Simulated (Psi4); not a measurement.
**U-r2SCAN-3c/def2-mTZVPP (density fitting) run of SiNH3Cl (SMILES [NH][SiH2]Cl)**

Aim: the energy difference between two shapes of SiNH3Cl at U-r2SCAN-3c/def2-mTZVPP (density fitting), from 2 runs. 

Program for the calculation: Psi4 1.11.

2 further runs of the same task are left out: 1 that didn't finish, 1 set aside as unsound or not needed.

### 1 Starting point

SiNH3Cl: 6 atoms, total charge 0, spin state doublet. As SMILES, `[NH][SiH2]Cl`. Geometry: relaxed at PBE0-D4/def2-TZVP. This is one conformer, not always the lowest.

Bond lengths: N1–Si2 1.739 Å, Si2–Cl3 2.043 Å, N1–H4 1.023 Å, Si2–H5 1.485 Å, Si2–H6 1.485 Å. Angles: N1–Si2–Cl3 109.2°, N1–Si2–H5 110.2°, N1–Si2–H6 110.2°, Cl3–Si2–H5 108.0°, Cl3–Si2–H6 108.0°, Si2–N1–H4 112.4°, H5–Si2–H6 111.2°.

### 2 The energy at U-r2SCAN-3c/def2-mTZVPP (density fitting)

File clh3nsi.xyz:

```xyz
6
ClH3NSi
N     -1.120700    -0.619300    -0.515800
Si     0.327700     0.083100     0.143100
Cl     1.532200    -1.405400     0.854900
H     -1.761400     0.086800    -0.887700
H      1.072900     0.808700    -0.916500
H     -0.008600     0.982100     1.275900
```

File clh3nsi.py:

```python
import psi4

psi4.set_memory(1600000000)
psi4.set_num_threads(1)
psi4.set_output_file('clh3nsi.out', False)

with open('clh3nsi.xyz') as f:
    atoms = ''.join(f.readlines()[2:])
m = psi4.geometry('0 2\n' + atoms + '')

psi4.set_options({
    'reference': 'uks',
})

energy_value = psi4.energy("R2SCAN-3C", molecule=m)
print(f'total energy {energy_value:.8f} hartree = {energy_value * 27.211386:.5f} eV')
```

Run with:

```sh
$ python clh3nsi.py
```

clh3nsi.out:

```text
[...]
  Running in c1 symmetry.
[...]
  Nuclear repulsion =  140.520318011058436
[...]
  Multiplicity = 2
[...]
  Nalpha       = 21
  Nbeta        = 20
[...]
    Number of basis functions: 93
[...]
   @DF-UKS iter   1:  -805.53181536232012    2.46976e-01   1.12236e-02 ADIIS/DIIS
[...]
   @DF-UKS iter  11:  -806.19084811987000   -4.00780e-08   9.06851e-07 DIIS
[...]
   @S^2 Observed:                7.555293542E-01
[...]
    Orbital Energies [Eh]
    ---------------------
    Alpha Occupied:
       1A   -101.213126     2A    -65.894886     3A    -14.198730
       4A     -9.370008     5A     -7.113291     6A     -7.107058
       7A     -7.106873     8A     -5.253029     9A     -3.596780
      10A     -3.594288    11A     -3.593392    12A     -0.830004
      13A     -0.790506    14A     -0.513010    15A     -0.423777
      16A     -0.381308    17A     -0.375207    18A     -0.309469
      19A     -0.307662    20A     -0.286885    21A     -0.285475
    Alpha Virtual:
      22A     -0.000754    23A      0.012157    24A      0.070768
      25A      0.087502    26A      0.106123    27A      0.155803
[...]
  @DF-UKS Final Energy:  -806.19084811987000
   => Energetics <=
    Nuclear Repulsion Energy =            140.5203180110584356
    One-Electron Energy =               -1392.3936900191879431
    Two-Electron Energy =                 502.7969037583926593
    DFT Exchange-Correlation Energy =     -57.1175481622403680
    Empirical Dispersion Energy =           0.0031682921073000
    VV10 Nonlocal Energy =                  0.0000000000000000
    Total Energy =                       -806.1908481198699974
[...]
 Multipole Moments:
 ------------------------------------------------------------------------------------
     Multipole            Electronic (a.u.)      Nuclear  (a.u.)        Total (a.u.)
 ------------------------------------------------------------------------------------
 L = 1.  Multiply by 2.5417464519 to convert [e a0] to [Debye]
 Dipole X            :          2.8518353           -3.1561660           -0.3043307
 Dipole Y            :         -3.4634950            4.3344350            0.8709400
 Dipole Z            :          1.6805823           -1.8995543           -0.2189719
 Magnitude           :                                                    0.9482101
[...]
```

The script printed:

```text
total energy -806.19084812 hartree = -21937.57036 eV
```

It took 11 s on 1 thread of Intel Xeon 6975P-C (Granite Rapids), shared host; peak memory 0.96 GiB.

### 3 The distorted shape at the same level

File job.inp:

```
memory 1.6 GB

molecule geom {
  0 2
  N
  Si 1 1.526824
  Cl 2 2.06177 1 105.52864
  H 1 1.186233 2 103.14618 3 -178.0842
  H 2 1.439994 1 118.63411 4 -70.10666
  H 2 1.550796 5 110.16484 1 -143.72093
}

set {
  reference uks
}

e_tot, wfn = energy("r2scan-3c", return_wfn=True)
print_variables()
```

Run with:

```sh
$ psi4 -n 1 job.inp job.out
```

job.out:

```text
[...]
  Running in c1 symmetry.
[...]
  Nuclear repulsion =  145.777232480598258
[...]
  Multiplicity = 2
[...]
  Nalpha       = 21
  Nbeta        = 20
[...]
    Number of basis functions: 93
[...]
   @DF-UKS iter   1:  -805.49487981804498    3.91321e-01   1.16904e-02 ADIIS/DIIS
[...]
   @DF-UKS iter  12:  -806.13330896027230   -1.28304e-08   5.49766e-07 DIIS
[...]
   @S^2 Observed:                7.575082855E-01
[...]
    Orbital Energies [Eh]
    ---------------------
    Alpha Occupied:
       1A   -101.188980     2A    -65.872490     3A    -14.215059
       4A     -9.346555     5A     -7.089376     6A     -7.083805
       7A     -7.083538     8A     -5.240278     9A     -3.584085
      10A     -3.581061    11A     -3.580139    12A     -0.861546
      13A     -0.769165    14A     -0.500719    15A     -0.440279
      16A     -0.398709    17A     -0.355178    18A     -0.317952
      19A     -0.313427    20A     -0.286479    21A     -0.276632
    Alpha Virtual:
      22A     -0.020634    23A      0.014414    24A      0.053529
      25A      0.072589    26A      0.120800    27A      0.145062
[...]
  @DF-UKS Final Energy:  -806.13330896027230
   => Energetics <=
    Nuclear Repulsion Energy =            145.7772324805982578
    One-Electron Energy =               -1403.1214690478120701
    Two-Electron Energy =                 508.3546073862220283
    DFT Exchange-Correlation Energy =     -57.1478378933263329
    Empirical Dispersion Energy =           0.0041581140458255
    VV10 Nonlocal Energy =                  0.0000000000000000
    Total Energy =                       -806.1333089602723021
[...]
 Multipole Moments:
 ------------------------------------------------------------------------------------
     Multipole            Electronic (a.u.)      Nuclear  (a.u.)        Total (a.u.)
 ------------------------------------------------------------------------------------
 L = 1.  Multiply by 2.5417464519 to convert [e a0] to [Debye]
 Dipole X            :          0.0348603           -0.0057485            0.0291118
 Dipole Y            :         -4.0127918            5.3509225            1.3381307
 Dipole Z            :          0.6280059           -0.7549624           -0.1269565
 Magnitude           :                                                    1.3444550
[...]
```

Run time: 14 s. Hardware: 1 thread of Intel Xeon 6975P-C (Granite Rapids), shared host; peak memory 0.98 GiB.

### 4 Summary of results

Level: U-r2SCAN-3c/def2-mTZVPP (density fitting).

| quantity | value |
| --- | --- |
| first shape: total energy | -806.19085 Eh |
| first shape: dipole moment | 2.41 D |
| first shape: HOMO energy (highest over α and β) | -7.24 eV |
| first shape: LUMO energy (lowest over α and β) | -4.56 eV |
| first shape: ⟨S²⟩ | 0.756 |
| distorted shape: total energy | -806.13331 Eh |
| distorted shape: dipole moment | 3.42 D |
| distorted shape: HOMO energy (highest over α and β) | -7.53 eV |
| distorted shape: LUMO energy (lowest over α and β) | -5.63 eV |
| distorted shape: ⟨S²⟩ | 0.758 |
| energy change with the atoms displaced | 1.566 eV |

**Reading.** With the atoms displaced the energy rises by 1.57 eV (36 kcal/mol). The first shape isn't relaxed at this level, so the change isn't measured from a minimum.
